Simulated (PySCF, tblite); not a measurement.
# HO2 radical: changes of charge, part 2 of 4

tblite 0.8.0 and PySCF 2.14.0. Atoms count from 0. The steps go on from the part before.

### 15 Relaxing the molecule with GFN2-xTB

This step treats HO₂+ (triplet).

Job settings and geometry (Å):

```
{"job": {"kind": "relax", "xc": "GFN2-xTB", "basis": "xTB"}, "charge": 1, "multiplicity": 3}
O     -0.340600    -0.219100     0.904600
O     -0.111900     0.408600    -0.232600
H      0.498300    -0.199700    -0.722200
```

Log:

```text
step      E/eV     max force
  0    -212.30390    6.110
  1    -212.62729    4.084
  2    -212.72052    1.495
  3    -212.75855    0.988
  4    -212.83982    0.333
  5    -212.84179    0.043
  6    -212.84182    0.009
```

Step by step:

```
step  energy from step 0 (eV)  largest force (eV/Å)
   0                   0.0000                6.1103
   1                  -0.3234                4.0838
   2                  -0.4166                1.4951
   3                  -0.4547                0.9884
   4                  -0.5359                0.3334
   5                  -0.5379                0.0433
   6                  -0.5379                0.0088
```

Close pairs (by a distance rule), those that changed most:

```
 bond  before (Å)  after (Å)  change (Å)
O0–O1       1.319      1.200      -0.119
O1–H2       0.991      1.027      +0.036
```

The end geometry stands in the next job.

### 16 Harmonic vibrations with GFN2-xTB

Job settings and geometry (Å):

```
{"job": {"kind": "ir", "xc": "GFN2-xTB", "basis": "xTB"}, "charge": 1, "multiplicity": 3}
O     -0.395841    -0.146164     0.929028
O     -0.088787     0.290851    -0.145534
H      0.530470    -0.154871    -0.833706
```

Log:

```text
mode    cm-1     km/mol
  1     882.1    247.79
  2    1551.2      8.73
  3    2581.1    409.71
ZPE 29.993  H(298)-E 40.071  G(298)-E -28.535 kJ/mol  S 230.11 J/(mol K)
```

The strongest bands and the atoms that carry them (share of the mass-weighted mode):

```
cm⁻¹  km/mol             atoms
 882   247.8  H2 84 %, O1 12 %
1551     8.7  O0 51 %, O1 48 %
2581   409.7           H2 94 %
```

### 17 Geometry optimisation at PBE0-D3(BJ)/ma-def2-SVP

This step treats HO2+ (triplet).

Job settings and geometry (Å):

```
{"job": {"xc": "PBE0", "basis": "ma-def2-SVP", "d3": "d3bj", "grid": 1, "kind": "geom"}, "charge": 1, "multiplicity": 3}
O     -0.395841    -0.146164     0.929028
O     -0.088787     0.290851    -0.145534
H      0.530470    -0.154871    -0.833706
```

Log:

```text
step   0  E = -150.22232039  max force = 0.010506
step   1  E = -150.22407284  max force = 0.008967
step   2  E = -150.22418279  max force = 0.000644
step   3  E = -150.22418423  max force = 0.000150
optimisation converged
```

Wall time 1.8 s (1 thread of Arm Neoverse V1, shared host).

Along the way:

```
step  energy from step 0 (eV)  largest force component (eV/Å)
   0                   0.0000                          0.5402
   1                  -0.0477                          0.4611
   2                  -0.0507                          0.0331
   3                  -0.0507                          0.0077
```

Close pairs (by a distance rule), those that changed most:

```
 bond  before (Å)  after (Å)  change (Å)
O1–H2       1.027      1.019      -0.009
O0–O1       1.200      1.205      +0.005
```

The next job starts from the end point, and lists it.

```
                         at the end point                  value
  point group (found at 0.08 Å tolerance)                     Cs
rotational constants (GHz, main isotopes)  687.9, 39.526, 37.378
                                     ⟨S²⟩                  2.007
```

### 18 Harmonic vibrations (HO₂+ (triplet)): PBE0-D3(BJ)/ma-def2-SVP

Job settings and geometry (Å):

```
{"job": {"xc": "PBE0", "basis": "ma-def2-SVP", "d3": "d3bj", "grid": 2, "kind": "hessian"}, "charge": 1, "multiplicity": 3}
O     -0.430392    -0.157813     0.868547
O     -0.093503     0.337907    -0.176804
H      0.569761    -0.190188    -0.741864
```

Log:

```text
coarse grid: 2792 points
cycle   1  E = -150.1373609740  dE =  7.699e-01  |g| = 3.350e-01  |ddm| = 1.330e+00
cycle   2  E = -150.1713362244  dE = -3.398e-02  |g| = 2.416e-01  |ddm| = 4.441e-01
cycle   3  E = -150.1876073123  dE = -1.627e-02  |g| = 1.164e-01  |ddm| = 1.876e-01
cycle   4  E = -150.1913169710  dE = -3.710e-03  |g| = 6.091e-02  |ddm| = 9.182e-02
cycle   5  E = -150.1926540059  dE = -1.337e-03  |g| = 5.676e-03  |ddm| = 3.835e-02
cycle   6  E = -150.1926769952  dE = -2.299e-05  |g| = 1.967e-03  |ddm| = 6.802e-03
cycle   7  E = -150.1926796756  dE = -2.680e-06  |g| = 6.338e-04  |ddm| = 2.380e-03
final grid: 27792 points
cycle   8  E = -150.2241934055  dE = -1.231e-05  |g| = 2.138e-03  |ddm| = 9.924e-03
cycle   9  E = -150.2241939229  dE = -5.174e-07  |g| = 1.958e-03  |ddm| = 2.766e-03
cycle  10  E = -150.2241951020  dE = -1.179e-06  |g| = 8.812e-04  |ddm| = 1.455e-03
cycle  11  E = -150.2241953702  dE = -2.682e-07  |g| = 9.521e-05  |ddm| = 4.856e-04
cycle  12  E = -150.2241953857  dE = -1.548e-08  |g| = 4.425e-05  |ddm| = 2.099e-04
cycle  13  E = -150.2241953874  dE = -1.709e-09  |g| = 8.007e-06  |ddm| = 6.514e-05
cycle  14  E = -150.2241953875  dE = -1.545e-10  |g| = 3.396e-06  |ddm| = 2.385e-05
cycle  15  E = -150.2241953876  dE = -1.151e-11  |g| = 7.925e-07  |ddm| = 5.574e-06
converged SCF energy = -150.2241953876

mode    cm-1
  1    1044.9
  2    1588.7
  3    3179.8
ZPE 34.772  H(298)-E 44.778  G(298)-E -23.981 kJ/mol  S 230.62 J/(mol K)
```

Wall time 5.9 s (1 thread of Arm Neoverse V1, shared host).

Zero-point energy 34.77 kJ/mol (xTB gave 29.99).

### 19 Single point (HO2 radical): wB97X-D3(BJ)/ma-def2-TZVP

Geometry: PBE0-D3(BJ)/ma-def2-SVP, that of another charge or spin state.

Job settings and geometry (Å):

```
{"job": {"kind": "sp", "xc": "wB97X", "basis": "ma-def2-TZVP", "d3": "d3bj", "grid": 2}, "charge": 0, "multiplicity": 2}
O     -0.430392    -0.157813     0.868547
O     -0.093503     0.337907    -0.176804
H      0.569761    -0.190188    -0.741864
```

Log:

```text
coarse grid: 2792 points
cycle   1  E = -150.9265262825  dE =  2.847e-01  |g| = 3.306e-01  |ddm| = 9.886e-01
cycle   2  E = -150.9437416861  dE = -1.722e-02  |g| = 3.121e-01  |ddm| = 3.940e-01
cycle   3  E = -150.9724727912  dE = -2.873e-02  |g| = 6.653e-02  |ddm| = 1.603e-01
cycle   4  E = -150.9740177294  dE = -1.545e-03  |g| = 1.935e-02  |ddm| = 3.692e-02
cycle   5  E = -150.9742645709  dE = -2.468e-04  |g| = 8.368e-03  |ddm| = 2.181e-02
cycle   6  E = -150.9743358278  dE = -7.126e-05  |g| = 3.500e-03  |ddm| = 1.011e-02
cycle   7  E = -150.9743587880  dE = -2.296e-05  |g| = 9.717e-04  |ddm| = 7.632e-03
cycle   8  E = -150.9743602518  dE = -1.464e-06  |g| = 1.611e-04  |ddm| = 2.176e-03
final grid: 27792 points
cycle   9  E = -150.9793553439  dE = -1.872e-05  |g| = 2.239e-03  |ddm| = 9.983e-03
cycle  10  E = -150.9793560541  dE = -7.102e-07  |g| = 1.572e-03  |ddm| = 1.992e-03
cycle  11  E = -150.9793568171  dE = -7.630e-07  |g| = 1.968e-04  |ddm| = 8.829e-04
cycle  12  E = -150.9793568339  dE = -1.678e-08  |g| = 1.363e-04  |ddm| = 2.012e-04
cycle  13  E = -150.9793568419  dE = -7.990e-09  |g| = 3.937e-05  |ddm| = 8.984e-05
converged SCF energy = -150.9793568419
```

It took 1.1 s on 1 thread of Arm Neoverse V1, shared host.

### 20 Single point (HO₂+ (triplet)): wB97X-D3(BJ)/ma-def2-TZVP

Geometry: PBE0-D3(BJ)/ma-def2-SVP.

Job settings and geometry (Å):

```
{"job": {"kind": "sp", "xc": "wB97X", "basis": "ma-def2-TZVP", "d3": "d3bj", "grid": 2}, "charge": 1, "multiplicity": 3}
O     -0.430392    -0.157813     0.868547
O     -0.093503     0.337907    -0.176804
H      0.569761    -0.190188    -0.741864
```

Log:

```text
coarse grid: 2792 points
cycle   1  E = -150.4950133895  dE =  7.162e-01  |g| = 4.045e-01  |ddm| = 9.962e-01
cycle   2  E = -150.5508447375  dE = -5.583e-02  |g| = 2.706e-01  |ddm| = 3.517e-01
cycle   3  E = -150.5682140249  dE = -1.737e-02  |g| = 1.035e-01  |ddm| = 1.249e-01
cycle   4  E = -150.5712833737  dE = -3.069e-03  |g| = 4.960e-02  |ddm| = 5.440e-02
cycle   5  E = -150.5721668368  dE = -8.835e-04  |g| = 7.105e-03  |ddm| = 2.502e-02
cycle   6  E = -150.5722396728  dE = -7.284e-05  |g| = 3.591e-03  |ddm| = 9.022e-03
cycle   7  E = -150.5722573222  dE = -1.765e-05  |g| = 1.171e-03  |ddm| = 5.112e-03
cycle   8  E = -150.5722597626  dE = -2.440e-06  |g| = 3.529e-04  |ddm| = 1.978e-03
final grid: 27792 points
cycle   9  E = -150.5769023046  dE = -2.064e-05  |g| = 1.977e-03  |ddm| = 1.044e-02
cycle  10  E = -150.5769031511  dE = -8.466e-07  |g| = 1.181e-03  |ddm| = 1.319e-03
cycle  11  E = -150.5769035213  dE = -3.701e-07  |g| = 4.965e-04  |ddm| = 5.770e-04
cycle  12  E = -150.5769036150  dE = -9.373e-08  |g| = 2.043e-04  |ddm| = 2.567e-04
cycle  13  E = -150.5769036520  dE = -3.704e-08  |g| = 6.202e-05  |ddm| = 1.777e-04
cycle  14  E = -150.5769036641  dE = -1.210e-08  |g| = 2.310e-05  |ddm| = 1.359e-04
cycle  15  E = -150.5769036661  dE = -1.922e-09  |g| = 7.703e-06  |ddm| = 5.872e-05
converged SCF energy = -150.5769036661
```

It took 1.7 s on 1 thread of Arm Neoverse V1, shared host.

### 21 Single point (HO2−): wB97X-D3(BJ)/ma-def2-TZVP

Geometry: PBE0-D3(BJ)/ma-def2-SVP, that of another charge or spin state.

Job settings and geometry (Å):

```
{"job": {"kind": "sp", "xc": "wB97X", "basis": "ma-def2-TZVP", "d3": "d3bj", "grid": 2}, "charge": -1, "multiplicity": 1}
O     -0.356841    -0.212940     0.909841
O     -0.101145     0.399920    -0.209540
H      0.480866    -0.192089    -0.725406
```

Log:

```text
coarse grid: 2792 points
cycle   1  E = -150.8492596372  dE =  1.774e-01  |g| = 8.074e-01  |ddm| = 1.318e+00
cycle   2  E = -150.7806458490  dE =  6.861e-02  |g| = 1.098e+00  |ddm| = 2.264e+00
cycle   3  E = -151.0007736286  dE = -2.201e-01  |g| = 8.727e-02  |ddm| = 1.326e+00
cycle   4  E = -151.0017654724  dE = -9.918e-04  |g| = 3.836e-02  |ddm| = 8.312e-02
cycle   5  E = -151.0019824743  dE = -2.170e-04  |g| = 1.713e-02  |ddm| = 3.960e-02
cycle   6  E = -151.0020356076  dE = -5.313e-05  |g| = 2.254e-03  |ddm| = 1.767e-02
cycle   7  E = -151.0020383868  dE = -2.779e-06  |g| = 5.006e-04  |ddm| = 9.895e-03
final grid: 27792 points
cycle   8  E = -151.0072179510  dE = -1.391e-05  |g| = 3.483e-03  |ddm| = 1.367e-02
cycle   9  E = -151.0072177537  dE =  1.974e-07  |g| = 3.586e-03  |ddm| = 5.909e-03
cycle  10  E = -151.0072199032  dE = -2.150e-06  |g| = 2.472e-04  |ddm| = 2.856e-03
cycle  11  E = -151.0072199223  dE = -1.916e-08  |g| = 1.541e-04  |ddm| = 5.761e-04
cycle  12  E = -151.0072199284  dE = -6.044e-09  |g| = 5.470e-05  |ddm| = 1.925e-04
converged SCF energy = -151.0072199284
```

It took 0.58 s on 1 thread of Arm Neoverse V1, shared host.

### 22 Geometry optimisation with GFN2-xTB

This step treats HO2−, `[O-]O`.

Job settings and geometry (Å):

```
{"job": {"kind": "relax", "xc": "GFN2-xTB", "basis": "xTB"}, "charge": -1, "multiplicity": 1}
O     -0.340600    -0.219100     0.904600
O     -0.111900     0.408600    -0.232600
H      0.498300    -0.199700    -0.722200
```

Log:

```text
step      E/eV     max force
  0    -236.62442    5.980
  1    -236.97865    0.869
  2    -236.99102    0.294
  3    -236.99241    0.054
  4    -236.99244    0.014
  5    -236.99245    0.011
  6    -236.99246    0.002
```

Step by step:

```
step  energy from step 0 (eV)  largest force (eV/Å)
   0                   0.0000                5.9799
   1                  -0.3542                0.8690
   2                  -0.3666                0.2944
   3                  -0.3680                0.0538
   4                  -0.3680                0.0143
   5                  -0.3680                0.0110
   6                  -0.3680                0.0024
```

Distances of close pairs at the start and the end, largest changes first:

```
 bond  before (Å)  after (Å)  change (Å)
O0–O1       1.319      1.457      +0.138
O1–H2       0.991      0.963      -0.028
```

The next job starts from the end point, and lists it.

### 23 Vibrational analysis with GFN2-xTB

Job settings and geometry (Å):

```
{"job": {"kind": "ir", "xc": "GFN2-xTB", "basis": "xTB"}, "charge": -1, "multiplicity": 1}
O     -0.353155    -0.251079     0.964273
O     -0.095415     0.435860    -0.294459
H      0.494412    -0.194966    -0.720026
```

Log:

```text
mode    cm-1     km/mol
  1     999.2     17.82
  2    1169.1     37.53
  3    3540.5     21.14
ZPE 34.146  H(298)-E 44.209  G(298)-E -22.862 kJ/mol  S 224.96 J/(mol K)
```

Which atoms move in the most intense modes:

```
cm⁻¹  km/mol             atoms
 999    17.8  O1 52 %, O0 45 %
1169    37.5           H2 88 %
3540    21.1           H2 94 %
```

### 24 Geometry optimisation at PBE0-D3(BJ)/ma-def2-SVP

This step treats HO2−, `[O-]O`.

Job settings and geometry (Å):

```
{"job": {"xc": "PBE0", "basis": "ma-def2-SVP", "d3": "d3bj", "grid": 1, "kind": "geom"}, "charge": -1, "multiplicity": 1}
O     -0.353155    -0.251079     0.964273
O     -0.095415     0.435860    -0.294459
H      0.494412    -0.194966    -0.720026
```

Log:

```text
step   0  E = -150.66739363  max force = 0.010169
step   1  E = -150.66762336  max force = 0.001948
step   2  E = -150.66763423  max force = 0.002388
step   3  E = -150.66765232  max force = 0.001034
step   4  E = -150.66765996  max force = 0.000092
optimisation converged
```

Run time: 1.4 s. Hardware: 1 thread of Arm Neoverse V1, shared host.

The steps of the relaxation:

```
step  energy from step 0 (eV)  largest force component (eV/Å)
   0                   0.0000                          0.5229
   1                  -0.0063                          0.1002
   2                  -0.0065                          0.1228
   3                  -0.0070                          0.0532
   4                  -0.0072                          0.0047
```

Close pairs (by a distance rule), those that changed most:

```
 bond  before (Å)  after (Å)  change (Å)
O0–O1       1.457      1.481      +0.024
O1–H2       0.963      0.962      -0.001
```

The end geometry stands in the next job.

```
                         at the end point                  value
  point group (found at 0.08 Å tolerance)                     Cs
rotational constants (GHz, main isotopes)  606.3, 27.470, 26.279
```

### 25 Harmonic vibrations (HO₂−, [O-]O): PBE0-D3(BJ)/ma-def2-SVP

Job settings and geometry (Å):

```
{"job": {"xc": "PBE0", "basis": "ma-def2-SVP", "d3": "d3bj", "grid": 2, "kind": "hessian"}, "charge": -1, "multiplicity": 1}
O     -0.167255    -0.248618     1.031425
O      0.163899     0.472228    -0.219082
H      0.049795    -0.233399    -0.862841
```

Log:

```text
coarse grid: 2792 points
cycle   1  E = -150.5151552098  dE = -5.407e-03  |g| = 6.927e-01  |ddm| = 1.646e+00
cycle   2  E = -150.2501298527  dE =  2.650e-01  |g| = 1.322e+00  |ddm| = 2.187e+00
cycle   3  E = -150.6322930835  dE = -3.822e-01  |g| = 1.526e-01  |ddm| = 1.390e+00
cycle   4  E = -150.6347168306  dE = -2.424e-03  |g| = 9.655e-02  |ddm| = 1.468e-01
cycle   5  E = -150.6364543756  dE = -1.738e-03  |g| = 1.314e-02  |ddm| = 7.108e-02
cycle   6  E = -150.6364867561  dE = -3.238e-05  |g| = 1.240e-03  |ddm| = 8.899e-03
cycle   7  E = -150.6364871487  dE = -3.927e-07  |g| = 1.282e-04  |ddm| = 1.822e-03
final grid: 27792 points
cycle   8  E = -150.6676519458  dE = -5.523e-06  |g| = 5.314e-03  |ddm| = 1.393e-02
cycle   9  E = -150.6676453335  dE =  6.612e-06  |g| = 7.741e-03  |ddm| = 1.152e-02
cycle  10  E = -150.6676577163  dE = -1.238e-05  |g| = 5.468e-04  |ddm| = 6.983e-03
cycle  11  E = -150.6676577628  dE = -4.653e-08  |g| = 2.439e-04  |ddm| = 4.737e-04
cycle  12  E = -150.6676577739  dE = -1.103e-08  |g| = 1.775e-05  |ddm| = 1.611e-04
cycle  13  E = -150.6676577739  dE = -7.321e-11  |g| = 1.899e-06  |ddm| = 2.634e-05
converged SCF energy = -150.6676577739

mode    cm-1
  1     837.9
  2    1172.9
  3    3840.0
ZPE 34.996  H(298)-E 45.139  G(298)-E -22.113 kJ/mol  S 225.57 J/(mol K)
```

Run time: 3.2 s. Hardware: 1 thread of Arm Neoverse V1, shared host.

Zero-point energy 35.00 kJ/mol (xTB gave 34.15).

### 26 Single point (HO2 radical): wB97X-D3(BJ)/ma-def2-TZVP

Geometry: PBE0-D3(BJ)/ma-def2-SVP, that of another charge or spin state.

Job settings and geometry (Å):

```
{"job": {"kind": "sp", "xc": "wB97X", "basis": "ma-def2-TZVP", "d3": "d3bj", "grid": 2}, "charge": 0, "multiplicity": 2}
O     -0.167255    -0.248618     1.031425
O      0.163899     0.472228    -0.219082
H      0.049795    -0.233399    -0.862841
```

Log:

```text
coarse grid: 2792 points
cycle   1  E = -150.9335609142  dE = -1.811e-01  |g| = 2.719e-01  |ddm| = 8.924e-01
cycle   2  E = -150.9357806017  dE = -2.220e-03  |g| = 3.208e-01  |ddm| = 2.771e-01
cycle   3  E = -150.9682567102  dE = -3.248e-02  |g| = 8.425e-02  |ddm| = 1.506e-01
cycle   4  E = -150.9712545032  dE = -2.998e-03  |g| = 2.714e-02  |ddm| = 4.210e-02
cycle   5  E = -150.9720838556  dE = -8.294e-04  |g| = 1.238e-02  |ddm| = 2.780e-02
cycle   6  E = -150.9724506778  dE = -3.668e-04  |g| = 7.711e-03  |ddm| = 1.899e-02
cycle   7  E = -150.9726972789  dE = -2.466e-04  |g| = 2.632e-03  |ddm| = 2.432e-02
cycle   8  E = -150.9727243025  dE = -2.702e-05  |g| = 7.798e-04  |ddm| = 9.317e-03
cycle   9  E = -150.9727257744  dE = -1.472e-06  |g| = 4.161e-04  |ddm| = 1.587e-03
final grid: 27792 points
cycle  10  E = -150.9774724333  dE = -1.559e-05  |g| = 1.997e-03  |ddm| = 7.783e-03
cycle  11  E = -150.9774732368  dE = -8.034e-07  |g| = 1.223e-03  |ddm| = 1.458e-03
cycle  12  E = -150.9774737414  dE = -5.047e-07  |g| = 2.040e-04  |ddm| = 6.315e-04
cycle  13  E = -150.9774738157  dE = -7.423e-08  |g| = 1.325e-04  |ddm| = 2.860e-04
cycle  14  E = -150.9774738489  dE = -3.318e-08  |g| = 1.299e-04  |ddm| = 1.964e-04
cycle  15  E = -150.9774738785  dE = -2.964e-08  |g| = 4.195e-05  |ddm| = 2.469e-04
cycle  16  E = -150.9774738858  dE = -7.288e-09  |g| = 1.313e-05  |ddm| = 1.610e-04
converged SCF energy = -150.9774738858
```

It took 1.2 s on 1 thread of Arm Neoverse V1, shared host.

### 27 Single point (HO2−, [O-]O): wB97X-D3(BJ)/ma-def2-TZVP

Geometry: PBE0-D3(BJ)/ma-def2-SVP.

Job settings and geometry (Å):

```
{"job": {"kind": "sp", "xc": "wB97X", "basis": "ma-def2-TZVP", "d3": "d3bj", "grid": 2}, "charge": -1, "multiplicity": 1}
O     -0.167255    -0.248618     1.031425
O      0.163899     0.472228    -0.219082
H      0.049795    -0.233399    -0.862841
```

Log:

```text
coarse grid: 2792 points
cycle   1  E = -150.8886474670  dE = -1.362e-01  |g| = 7.458e-01  |ddm| = 1.225e+00
cycle   2  E = -150.8473282547  dE =  4.132e-02  |g| = 9.715e-01  |ddm| = 1.394e+00
cycle   3  E = -151.0198874568  dE = -1.726e-01  |g| = 1.142e-01  |ddm| = 7.052e-01
cycle   4  E = -151.0214452633  dE = -1.558e-03  |g| = 5.738e-02  |ddm| = 6.917e-02
cycle   5  E = -151.0219974845  dE = -5.522e-04  |g| = 1.328e-02  |ddm| = 3.934e-02
cycle   6  E = -151.0220428589  dE = -4.537e-05  |g| = 2.122e-03  |ddm| = 1.507e-02
cycle   7  E = -151.0220461864  dE = -3.328e-06  |g| = 5.913e-04  |ddm| = 6.285e-03
final grid: 27792 points
cycle   8  E = -151.0270366706  dE = -1.393e-05  |g| = 3.611e-03  |ddm| = 1.205e-02
cycle   9  E = -151.0270366472  dE =  2.342e-08  |g| = 3.495e-03  |ddm| = 4.362e-03
cycle  10  E = -151.0270386862  dE = -2.039e-06  |g| = 3.442e-04  |ddm| = 2.153e-03
cycle  11  E = -151.0270387036  dE = -1.731e-08  |g| = 2.513e-04  |ddm| = 3.261e-04
cycle  12  E = -151.0270387162  dE = -1.265e-08  |g| = 4.390e-05  |ddm| = 1.654e-04
cycle  13  E = -151.0270387177  dE = -1.499e-09  |g| = 1.251e-05  |ddm| = 1.051e-04
converged SCF energy = -151.0270387177
```

Run time: 1 s. Hardware: 1 thread of Arm Neoverse V1, shared host.

### 28 Single point (HO2− (triplet)): wB97X-D3(BJ)/ma-def2-TZVP

Geometry: PBE0-D3(BJ)/ma-def2-SVP, that of another charge or spin state.

Job settings and geometry (Å):

```
{"job": {"kind": "sp", "xc": "wB97X", "basis": "ma-def2-TZVP", "d3": "d3bj", "grid": 2}, "charge": -1, "multiplicity": 3}
O     -0.356841    -0.212940     0.909841
O     -0.101145     0.399920    -0.209540
H      0.480866    -0.192089    -0.725406
```

Log:

```text
coarse grid: 2792 points
cycle   1  E = -150.8436794920  dE =  1.830e-01  |g| = 3.413e-01  |ddm| = 1.821e+01
cycle   2  E = -150.8697440461  dE = -2.606e-02  |g| = 3.841e-01  |ddm| = 1.172e+01
cycle   3  E = -150.9205387416  dE = -5.079e-02  |g| = 6.804e-02  |ddm| = 7.767e-01
cycle   4  E = -150.9242240114  dE = -3.685e-03  |g| = 5.603e-02  |ddm| = 1.173e+00
cycle   5  E = -150.9266458925  dE = -2.422e-03  |g| = 1.534e-02  |ddm| = 9.294e-01
cycle   6  E = -150.9275755495  dE = -9.297e-04  |g| = 6.748e-03  |ddm| = 2.297e+00
cycle   7  E = -150.9277902601  dE = -2.147e-04  |g| = 2.666e-03  |ddm| = 2.245e+00
cycle   8  E = -150.9278597316  dE = -6.947e-05  |g| = 1.410e-03  |ddm| = 1.955e+00
cycle   9  E = -150.9278887654  dE = -2.903e-05  |g| = 6.646e-04  |ddm| = 1.775e+00
cycle  10  E = -150.9278948019  dE = -6.037e-06  |g| = 2.265e-04  |ddm| = 9.937e-01
final grid: 27792 points
cycle  11  E = -150.9326475010  dE = -1.616e-05  |g| = 1.947e-03  |ddm| = 3.287e-02
cycle  12  E = -150.9326482178  dE = -7.168e-07  |g| = 1.340e-03  |ddm| = 2.432e-02
cycle  13  E = -150.9326488121  dE = -5.943e-07  |g| = 1.642e-04  |ddm| = 6.658e-03
cycle  14  E = -150.9326488561  dE = -4.400e-08  |g| = 1.181e-04  |ddm| = 8.735e-03
cycle  15  E = -150.9326488676  dE = -1.152e-08  |g| = 5.531e-05  |ddm| = 3.729e-03
cycle  16  E = -150.9326488759  dE = -8.303e-09  |g| = 1.746e-05  |ddm| = 5.575e-03
converged SCF energy = -150.9326488759
```

It took 1.2 s on 1 thread of Arm Neoverse V1, shared host.

[end of part 2 of 4]
